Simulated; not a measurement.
**C3H5O2: levels of theory**

Aim: for C3H5O2, compare levels of theory; the runs are relaxing the atoms, batch in weak fields and harmonic vibrations.

Method: DFT B3LYP, Gaussian basis 6-31g*, and further levels as typed in the inputs.

### 1 The system as given

Bond lengths: C1–C2 1.518 Å, C2–C3 1.504 Å, C3–O4 1.219 Å, C3–O5 1.348 Å, C1–H6 1.095 Å, C1–H7 1.094 Å, C1–H8 1.095 Å, C2–H9 1.095 Å, C2–H10 1.095 Å. Angles (14 of 15 angles, heavy atoms first): C1–C2–C3 111.8°, C2–C3–O4 127.6°, C2–C3–O5 111.8°, O4–C3–O5 120.5°, C1–C2–H9 109.4°, C1–C2–H10 109.4°, C3–C2–H9 108.5°, C3–C2–H10 108.5°, C2–C1–H6 111.0°, C2–C1–H7 110.4°, C2–C1–H8 111.0°, H9–C2–H10 109.1°, H6–C1–H7 108.2°, H6–C1–H8 107.8°.

Coordinates:

```xyz
10

C    -1.4405   -0.2682   -0.0454
C    -0.1882    0.5904   -0.0423
C     1.0600   -0.2421    0.0589
O     1.1413   -1.4557    0.1328
O     2.1717    0.5200    0.0617
H    -1.5134   -0.8605    0.8729
H    -2.3335    0.3599   -0.1196
H    -1.4388   -0.9629   -0.8919
H    -0.1432    1.1724   -0.9686
H    -0.2185    1.2758    0.8111
```

### 2 Relaxing the atoms: C3H5O2, charge -1

input.yaml reads:

```yaml
relax:
  f_tol: 0.001
  max_steps: 200
crystal:
  periodic: [false, false, false]
  atoms:
    - { symbol: C, position_ang: [-1.44046, -0.268169, -0.04538] }
    - { symbol: C, position_ang: [-0.18818, 0.590431, -0.04225] }
    - { symbol: C, position_ang: [1.06002, -0.242149, 0.05892] }
    - { symbol: O, position_ang: [1.14125, -1.455749, 0.13283] }
    - { symbol: O, position_ang: [2.1717, 0.520031, 0.06169] }
    - { symbol: H, position_ang: [-1.51344, -0.860459, 0.87286] }
    - { symbol: H, position_ang: [-2.33348, 0.359931, -0.11964] }
    - { symbol: H, position_ang: [-1.43876, -0.962949, -0.89188] }
    - { symbol: H, position_ang: [-0.14319, 1.172391, -0.96862] }
    - { symbol: H, position_ang: [-0.21849, 1.275751, 0.81114] }
total_charge: -1
basis:
  gaussian: { orbitals: "6-31g*" }
hamiltonian:
  xc: { name: B3LYP }
```

Launch:

```console
dft run input.yaml --threads 4 --pin off --max-ram 12288MiB --backend cpu --events-out ev --progress --plain --runs-dir out
```

Log (excerpt; [...] marks lines left out):

```text
Warning: RAYON_NUM_THREADS=4 ignored (pool sized by the plan → 4); use --threads N
[...]
Functional definition: B3LYP
[...]
938 factors; integrals over basis functions are off by at most 3.8e-4 eV
[...]
mean field -7287.12462829 eV, -267.7968906990 hartree, gradient 2.6e-5 eV, S^2 0.000000; 0 other end points of the search recorded, 0 dependent functions left out
[...]
reference -7287.12479820 eV, -267.7968969433 hartree; 20, 20 occupied and 65, 65 virtual orbitals, 938 factors
relax step   1: F+E_penalty+E_count = -7287.12462829 eV  Δ(F+E_penalty+E_count) = +0.000e0 eV  max|allowed force component| = 6.397e0 eV/Å  Δτ_max = 0.0000 Å  (27 SCF iters, accepted)
[...]
relax step   7: F+E_penalty+E_count = -7287.61902765 eV  Δ(F+E_penalty+E_count) = +4.366e-4 eV  max|allowed force component| = 1.417e-1 eV/Å  Δτ_max = 0.0085 Å  (27 SCF iters, rejected (line search))
[...]
relax step   8: F+E_penalty+E_count = -7287.61955900 eV  Δ(F+E_penalty+E_count) = -9.474e-5 eV  max|allowed force component| = 9.927e-4 eV/Å  Δτ_max = 0.0018 Å  (23 SCF iters, accepted)
938 factors; integrals over basis functions are off by at most 4.0e-4 eV
[...]
mean field -7287.61955900 eV, -267.8150790674 hartree, gradient 2.5e-5 eV, S^2 0.000000; 1 other end points of the search recorded, 0 dependent functions left out
[...]
reference -7287.61973385 eV, -267.8150854928 hartree; 20, 20 occupied and 65, 65 virtual orbitals, 938 factors
Total energy: -7287.61973385 eV, -267.8150854928 hartree
Atom 0 at    -1.451823    -0.271295    -0.046330 Å, force     0.000892    -0.000063    -0.000191 eV/Å
Atom 1 at    -0.189848     0.592752    -0.042291 Å, force     0.000033    -0.000690     0.000255 eV/Å
Atom 2 at     1.161185    -0.215443     0.062041 Å, force    -0.000230     0.000033     0.000266 eV/Å
Atom 3 at     1.047665    -1.466612     0.135038 Å, force    -0.000299    -0.000993     0.000170 eV/Å
Atom 4 at     2.194620     0.498728     0.059772 Å, force     0.000507     0.000581    -0.000075 eV/Å
Atom 5 at    -1.500355    -0.879282     0.863868 Å, force    -0.000018    -0.000068    -0.000248 eV/Å
Atom 6 at    -2.375652     0.327054    -0.118337 Å, force    -0.000502    -0.000038    -0.000010 eV/Å
Atom 7 at    -1.428231    -0.977381    -0.883895 Å, force    -0.000137     0.000201     0.000241 eV/Å
Atom 8 at    -0.142907     1.210251    -0.952642 Å, force    -0.000445     0.000687    -0.000179 eV/Å
Atom 9 at    -0.217683     1.310287     0.792447 Å, force     0.000199     0.000348    -0.000226 eV/Å
Dipole moment:    -0.958349     0.280761    -0.056944 e Å
```

It took 7.9 s on 4 threads of Arm Neoverse V2, shared host; peak memory 0.16 GiB.

The steps of the relaxation:

```
step  E - E(step 1) (eV)  largest force component (eV/Å)
   1              0.0000                          6.3966
   2             -0.3681                          3.5234
   3             -0.4707                          1.3585
   4             -0.4938                          0.1678
   5             -0.4948                          0.0699
   6             -0.4948                          0.0436
   7             -0.4944                          0.1417
   8             -0.4949                          0.0010
```

Step 1 is the start. Step 7 was tried and not accepted.

Before: Bond lengths: C1–C2 1.518 Å, C2–C3 1.504 Å, C3–O4 1.219 Å, C3–O5 1.348 Å, C1–H6 1.095 Å, C1–H7 1.094 Å, C1–H8 1.095 Å, C2–H9 1.095 Å, C2–H10 1.095 Å. Angles (14 of 15 angles, heavy atoms first): C1–C2–C3 111.8°, C2–C3–O4 127.6°, C2–C3–O5 111.8°, O4–C3–O5 120.5°, C1–C2–H9 109.4°, C1–C2–H10 109.4°, C3–C2–H9 108.5°, C3–C2–H10 108.5°, C2–C1–H6 111.0°, C2–C1–H7 110.4°, C2–C1–H8 111.0°, H9–C2–H10 109.1°, H6–C1–H7 108.2°, H6–C1–H8 107.8°.

After: Bond lengths: C1–C2 1.529 Å, C2–C3 1.578 Å, C3–O4 1.258 Å, C3–O5 1.256 Å, C1–H6 1.096 Å, C1–H7 1.103 Å, C1–H8 1.096 Å, C2–H9 1.101 Å, C2–H10 1.101 Å. Angles (14 of 15 angles, heavy atoms first): C1–C2–C3 114.7°, C2–C3–O4 115.8°, C2–C3–O5 114.4°, O4–C3–O5 129.8°, C1–C2–H9 110.5°, C1–C2–H10 110.4°, C3–C2–H9 107.8°, C3–C2–H10 107.8°, C2–C1–H6 110.4°, C2–C1–H7 112.6°, C2–C1–H8 110.4°, H9–C2–H10 105.2°, H6–C1–H7 108.6°, H6–C1–H8 106.2°.

### 3 Batch in weak fields

It takes final geometries of earlier steps.

input.yaml reads:

```yaml
total_charge: -1
hamiltonian:
  xc: { name: B3LYP }
batch:
  members: [f0p.yaml, f0m.yaml, f1p.yaml, f1m.yaml, f2p.yaml, f2m.yaml]
output:
  forces: true
scf:
  lower_state_search: "off"
# f0m.yaml, one of 6 members:
crystal:
  periodic: [false, false, false]
  atoms:
    - { symbol: C, position_ang: [-1.4518225, -0.27129486, -0.04633025] }
    - { symbol: C, position_ang: [-0.18984834, 0.59275212, -0.0422908] }
    - { symbol: C, position_ang: [1.16118501, -0.21544265, 0.06204057] }
    - { symbol: O, position_ang: [1.04766452, -1.46661226, 0.13503807] }
    - { symbol: O, position_ang: [2.19461984, 0.49872832, 0.05977222] }
    - { symbol: H, position_ang: [-1.50035529, -0.87928213, 0.86386772] }
    - { symbol: H, position_ang: [-2.3756522, 0.32705356, -0.11833728] }
    - { symbol: H, position_ang: [-1.42823091, -0.97738092, -0.88389511] }
    - { symbol: H, position_ang: [-0.14290689, 1.21025143, -0.95264208] }
    - { symbol: H, position_ang: [-0.21768323, 1.3102874, 0.79244693] }
basis:
  gaussian:
    orbitals: "6-31g*"
    point_charges:
      - { charge: 2.500062, position_ang: [59.709697, 0.012906, -0.013033] }
      - { charge: -2.500062, position_ang: [-60.290303, 0.012906, -0.013033] }
```

Launch:

```console
dft run input.yaml --threads 4 --pin off --max-ram 12288MiB --backend cpu --events-out ev --progress --plain --runs-dir out
```

Log (excerpt; [...] marks lines left out):

```text
Warning: RAYON_NUM_THREADS=4 ignored (pool sized by the plan → 4); use --threads N
[...]
Functional definition: B3LYP
[...]
Member 2: Total energy: -7287.62883416 eV, -267.8154199232 hartree
Member 2: Atom 0 at    -1.451823    -0.271295    -0.046330 Å, force    -0.001256     0.002597    -0.000294 eV/Å
Member 2: Atom 1 at    -0.189848     0.592752    -0.042291 Å, force     0.004596     0.000102     0.000676 eV/Å
Member 2: Atom 2 at     1.161185    -0.215443     0.062041 Å, force     0.001699     0.030708    -0.001425 eV/Å
Member 2: Atom 3 at     1.047665    -1.466612     0.135038 Å, force     0.001639    -0.029281     0.001425 eV/Å
Member 2: Atom 4 at     2.194620     0.498728     0.059772 Å, force    -0.006657    -0.017526     0.000116 eV/Å
Member 2: Atom 5 at    -1.500355    -0.879282     0.863868 Å, force    -0.000512    -0.000868     0.001938 eV/Å
[...]
Member 5: Atom 2 at     1.161185    -0.215443     0.062041 Å, force    -0.001432     0.001622    -0.001909 eV/Å
Member 5: Atom 3 at     1.047665    -1.466612     0.135038 Å, force     0.000157    -0.002122     0.009501 eV/Å
Member 5: Atom 4 at     2.194620     0.498728     0.059772 Å, force     0.000891     0.000424     0.010219 eV/Å
Member 5: Atom 5 at    -1.500355    -0.879282     0.863868 Å, force    -0.000461    -0.002166     0.002176 eV/Å
Member 5: Atom 6 at    -2.375652     0.327054    -0.118337 Å, force    -0.000059    -0.000275    -0.000435 eV/Å
Member 5: Atom 7 at    -1.428231    -0.977381    -0.883895 Å, force    -0.000053     0.002478     0.002211 eV/Å
Member 5: Atom 8 at    -0.142907     1.210251    -0.952642 Å, force    -0.000472    -0.002012     0.002837 eV/Å
Member 5: Atom 9 at    -0.217683     1.310287     0.792447 Å, force     0.000042     0.003140     0.002130 eV/Å
Member 5: Dipole moment:    -0.958452     0.280892    -0.063115 e Å
Member 5: Checks for a lower state left out: stability, starts, cluster_reference, orbital_swaps, neighbouring_geometries, increment
```

It took 4.4 s on 4 threads of Arm Neoverse V2, shared host; peak memory 0.34 GiB.

### 4 Harmonic vibrations

It takes the final geometry of step 3.

input.yaml: that of step 3 with these lines changed.

```diff
@@ -1,11 +1 @@
-total_charge: -1
-hamiltonian:
-  xc: { name: B3LYP }
-batch:
-  members: [f0p.yaml, f0m.yaml, f1p.yaml, f1m.yaml, f2p.yaml, f2m.yaml]
-output:
-  forces: true
-scf:
-  lower_state_search: "off"
-# f0m.yaml, one of 6 members:
 crystal:
@@ -23,7 +13,7 @@
     - { symbol: H, position_ang: [-0.21768323, 1.3102874, 0.79244693] }
+total_charge: -1
 basis:
-  gaussian:
-    orbitals: "6-31g*"
-    point_charges:
-      - { charge: 2.500062, position_ang: [59.709697, 0.012906, -0.013033] }
-      - { charge: -2.500062, position_ang: [-60.290303, 0.012906, -0.013033] }
+  gaussian: { orbitals: "6-31g*" }
+hamiltonian:
+  xc: { name: B3LYP }
+phonons: {}
```

Launch:

```console
dft run input.yaml --threads 4 --pin off --max-ram 12288MiB --backend cpu --events-out ev --progress --plain --runs-dir out
```

Log (excerpt; [...] marks lines left out):

```text
Warning: RAYON_NUM_THREADS=4 ignored (pool sized by the plan → 4); use --threads N
[...]
Functional definition: B3LYP
[...]
936 factors; integrals over basis functions are off by at most 4.0e-4 eV
[...]
mean field -7287.61955658 eV, -267.8150789784 hartree, gradient 3.5e-6 eV, S^2 0.000000; 0 other end points of the search recorded, 0 dependent functions left out
[...]
reference -7287.61973193 eV, -267.8150854222 hartree; 20, 20 occupied and 65, 65 virtual orbitals, 936 factors
[...]
936 factors; integrals over basis functions are off by at most 4.0e-4 eV
mean field -7287.61940972 eV, -267.8150735814 hartree, gradient 2.3e-6 eV, S^2 0.000000; 0 other end points of the search recorded, 0 dependent functions left out
[...]
reference -7287.61958511 eV, -267.8150800269 hartree; 20, 20 occupied and 65, 65 virtual orbitals, 936 factors
[...]
936 factors; integrals over basis functions are off by at most 4.0e-4 eV
[...]
936 factors; integrals over basis functions are off by at most 4.0e-4 eV
mean field -7287.61946875 eV, -267.8150757508 hartree, gradient 2.0e-6 eV, S^2 0.000000; 0 other end points of the search recorded, 0 dependent functions left out
[...]
reference -7287.61964411 eV, -267.8150821950 hartree; 20, 20 occupied and 65, 65 virtual orbitals, 936 factors
[...]
936 factors; integrals over basis functions are off by at most 4.0e-4 eV
mean field -7287.61954747 eV, -267.8150786436 hartree, gradient 2.1e-6 eV, S^2 0.000000; 0 other end points of the search recorded, 0 dependent functions left out
[...]
reference -7287.61972281 eV, -267.8150850874 hartree; 20, 20 occupied and 65, 65 virtual orbitals, 936 factors
[...]
936 factors; integrals over basis functions are off by at most 4.0e-4 eV
[...]
mean field -7287.61954787 eV, -267.8150786584 hartree, gradient 2.0e-6 eV, S^2 0.000000; 0 other end points of the search recorded, 0 dependent functions left out
[...]
reference -7287.61972322 eV, -267.8150851022 hartree; 20, 20 occupied and 65, 65 virtual orbitals, 936 factors
```

### 5 The log goes on: b6-vib

The log, continued (excerpt; [...] marks lines left out):

```text
[...]
936 factors; integrals over basis functions are off by at most 4.0e-4 eV
mean field -7287.61954162 eV, -267.8150784284 hartree, gradient 1.1e-6 eV, S^2 0.000000; 0 other end points of the search recorded, 0 dependent functions left out
[...]
reference -7287.61971695 eV, -267.8150848719 hartree; 20, 20 occupied and 65, 65 virtual orbitals, 936 factors
[...]
936 factors; integrals over basis functions are off by at most 4.0e-4 eV
mean field -7287.61954184 eV, -267.8150784367 hartree, gradient 1.7e-6 eV, S^2 0.000000; 0 other end points of the search recorded, 0 dependent functions left out
[...]
reference -7287.61971719 eV, -267.8150848808 hartree; 20, 20 occupied and 65, 65 virtual orbitals, 936 factors
[...]
936 factors; integrals over basis functions are off by at most 4.0e-4 eV
mean field -7287.61951471 eV, -267.8150774397 hartree, gradient 1.5e-6 eV, S^2 0.000000; 0 other end points of the search recorded, 0 dependent functions left out
[...]
WARN: phonons: modes at or below zero, which the zero-point energy, F, S and C_V leave out: 1, the lowest at -35.47 cm⁻¹. A minimum has none, and a first-order saddle one
[...]
Atom 2 at     1.161185    -0.215443     0.062041 Å, force    -0.000283    -0.000024     0.000269 eV/Å
Atom 3 at     1.047665    -1.466612     0.135038 Å, force    -0.000302    -0.001002     0.000170 eV/Å
Atom 4 at     2.194620     0.498728     0.059772 Å, force     0.000578     0.000680    -0.000081 eV/Å
Atom 5 at    -1.500355    -0.879282     0.863868 Å, force    -0.000046    -0.000100    -0.000234 eV/Å
Atom 6 at    -2.375652     0.327054    -0.118337 Å, force    -0.000489    -0.000041    -0.000010 eV/Å
Atom 7 at    -1.428231    -0.977381    -0.883895 Å, force    -0.000161     0.000170     0.000227 eV/Å
Atom 8 at    -0.142907     1.210251    -0.952642 Å, force    -0.000433     0.000672    -0.000184 eV/Å
Atom 9 at    -0.217683     1.310287     0.792447 Å, force     0.000207     0.000335    -0.000218 eV/Å
Dipole moment:    -0.958349     0.280764    -0.056945 e Å
Vibrations: -35.47 185.87 263.73 483.48 572.70 620.85 817.88 840.70 985.51 1078.70 1089.95 1278.44 1304.29 1366.23 1421.95 1493.55 1511.98 1522.68 1748.38 2982.78 3004.38 3027.69 3082.41 3112.52 cm⁻¹, zero-point energy 2.095125 eV
```

Wall time 37 s (4 threads of Arm Neoverse V2, shared host); peak memory 0.16 GiB.

Harmonic frequencies from the force constants, with rigid motions projected out (i: imaginary):

| mode | cm⁻¹ | IR (km/mol) |
| --- | --- | --- |
| 1 | 35i | 0.5 |
| 2 | 186 | 1.0 |
| 3 | 264 | 4.2 |
| 4 | 484 | 4.9 |
| 5 | 573 | 1.9 |
| 6 | 621 | 2.7 |
| 7 | 818 | 7.8 |
| 8 | 841 | 68.9 |
| 9 | 986 | 0.7 |
| 10 | 1079 | 1.4 |
| 11 | 1090 | 3.6 |
| 12 | 1279 | 1.2 |
| 13 | 1305 | 19.3 |
| 14 | 1367 | 205.7 |
| 15 | 1422 | 41.6 |
| 16 | 1494 | 0.9 |
| 17 | 1512 | 0.3 |
| 18 | 1523 | 6.9 |
| 19 | 1749 | 423.4 |
| 20 | 2983 | 113.8 |
| 21 | 3005 | 76.4 |
| 22 | 3028 | 58.0 |
| 23 | 3083 | 54.6 |
| 24 | 3113 | 63.2 |

### 6 Relaxing the atoms: B3LYP, Gaussian basis cc-pVTZ

input.yaml reads:

```yaml
relax:
  f_tol: 0.001
  max_steps: 200
crystal:
  periodic: [false, false, false]
  atoms:
    - { symbol: C, position_ang: [-1.44046, -0.268169, -0.04538] }
    - { symbol: C, position_ang: [-0.18818, 0.590431, -0.04225] }
    - { symbol: C, position_ang: [1.06002, -0.242149, 0.05892] }
    - { symbol: O, position_ang: [1.14125, -1.455749, 0.13283] }
    - { symbol: O, position_ang: [2.1717, 0.520031, 0.06169] }
    - { symbol: H, position_ang: [-1.51344, -0.860459, 0.87286] }
    - { symbol: H, position_ang: [-2.33348, 0.359931, -0.11964] }
    - { symbol: H, position_ang: [-1.43876, -0.962949, -0.89188] }
    - { symbol: H, position_ang: [-0.14319, 1.172391, -0.96862] }
    - { symbol: H, position_ang: [-0.21849, 1.275751, 0.81114] }
total_charge: -1
basis:
  gaussian: { orbitals: cc-pVTZ }
hamiltonian:
  xc: { name: B3LYP }
```

Launch:

```console
dft run input.yaml --threads 4 --pin off --max-ram 12288MiB --backend cpu --events-out ev --progress --plain --runs-dir out
```

Log (excerpt; [...] marks lines left out):

```text
Warning: RAYON_NUM_THREADS=4 ignored (pool sized by the plan → 4); use --threads N
[...]
Functional definition: B3LYP
[...]
1126 factors; their error is unknown
[...]
mean field -7290.49980409 eV, -267.9209261220 hartree, gradient 5.8e-5 eV, S^2 0.000000; 0 other end points of the search recorded, 0 dependent functions left out
[...]
reference -7290.50004560 eV, -267.9209349976 hartree; 20, 20 occupied and 200, 200 virtual orbitals, 1126 factors
relax step   1: F+E_penalty+E_count = -7290.49980409 eV  Δ(F+E_penalty+E_count) = +0.000e0 eV  max|allowed force component| = 6.027e0 eV/Å  Δτ_max = 0.0000 Å  (28 SCF iters, accepted)
[...]
relax step   7: F+E_penalty+E_count = -7290.94703997 eV  Δ(F+E_penalty+E_count) = +1.105e-4 eV  max|allowed force component| = 7.511e-2 eV/Å  Δτ_max = 0.0039 Å  (34 SCF iters, rejected (line search))
[...]
Total energy: -7290.94744625 eV, -267.9373766682 hartree
Atom 0 at    -1.454424    -0.271595    -0.045756 Å, force    -0.000106     0.000248     0.000048 eV/Å
Atom 1 at    -0.191003     0.584679    -0.042078 Å, force     0.000033    -0.000479     0.000263 eV/Å
Atom 2 at     1.157507    -0.210704     0.061200 Å, force     0.000563     0.000735    -0.000062 eV/Å
Atom 3 at     1.063221    -1.458142     0.129527 Å, force    -0.000590    -0.000243    -0.000089 eV/Å
Atom 4 at     2.182536     0.506954     0.063083 Å, force    -0.000067     0.000201    -0.000111 eV/Å
Atom 5 at    -1.510980    -0.873791     0.862148 Å, force     0.000145     0.000243     0.000028 eV/Å
Atom 6 at    -2.366247     0.334784    -0.119584 Å, force    -0.000119    -0.000102    -0.000017 eV/Å
Atom 7 at    -1.437279    -0.975034    -0.879424 Å, force     0.000132     0.000223    -0.000082 eV/Å
Atom 8 at    -0.136449     1.195462    -0.949341 Å, force     0.000227    -0.000508     0.000148 eV/Å
Atom 9 at    -0.209912     1.296448     0.789896 Å, force    -0.000216    -0.000317    -0.000126 eV/Å
Dipole moment:    -0.976402     0.292224    -0.058307 e Å
```

It took 23 s on 4 threads of Arm Neoverse V2, shared host; peak memory 0.51 GiB.

The steps of the relaxation:

```
step  energy from step 1 (eV)  largest force component (eV/Å)
   1                   0.0000                          6.0273
   2                  -0.3207                          3.4401
   3                  -0.4163                          1.6060
   4                  -0.4052                          0.9804
   5                  -0.4472                          0.0335
   6                  -0.4473                          0.0421
   7                  -0.4472                          0.0751
   8                  -0.4474                          0.0007
```

Step 1 is the start. Steps 4, 7 were tried and not accepted.

Before: Bond lengths: C1–C2 1.518 Å, C2–C3 1.504 Å, C3–O4 1.219 Å, C3–O5 1.348 Å, C1–H6 1.095 Å, C1–H7 1.094 Å, C1–H8 1.095 Å, C2–H9 1.095 Å, C2–H10 1.095 Å. Angles (14 of 15 angles, heavy atoms first): C1–C2–C3 111.8°, C2–C3–O4 127.6°, C2–C3–O5 111.8°, O4–C3–O5 120.5°, C1–C2–H9 109.4°, C1–C2–H10 109.4°, C3–C2–H9 108.5°, C3–C2–H10 108.5°, C2–C1–H6 111.0°, C2–C1–H7 110.4°, C2–C1–H8 111.0°, H9–C2–H10 109.1°, H6–C1–H7 108.2°, H6–C1–H8 107.8°.

After: Bond lengths: C1–C2 1.526 Å, C2–C3 1.569 Å, C3–O4 1.253 Å, C3–O5 1.251 Å, C1–H6 1.091 Å, C1–H7 1.098 Å, C1–H8 1.091 Å, C2–H9 1.095 Å, C2–H10 1.095 Å. Angles (14 of 15 angles, heavy atoms first): C1–C2–C3 115.3°, C2–C3–O4 116.3°, C2–C3–O5 114.4°, O4–C3–O5 129.2°, C1–C2–H9 110.6°, C1–C2–H10 110.6°, C3–C2–H9 107.1°, C3–C2–H10 107.1°, C2–C1–H6 110.5°, C2–C1–H7 112.2°, C2–C1–H8 110.5°, H9–C2–H10 105.5°, H6–C1–H7 108.5°, H6–C1–H8 106.3°.

[end of part 1 of 2]
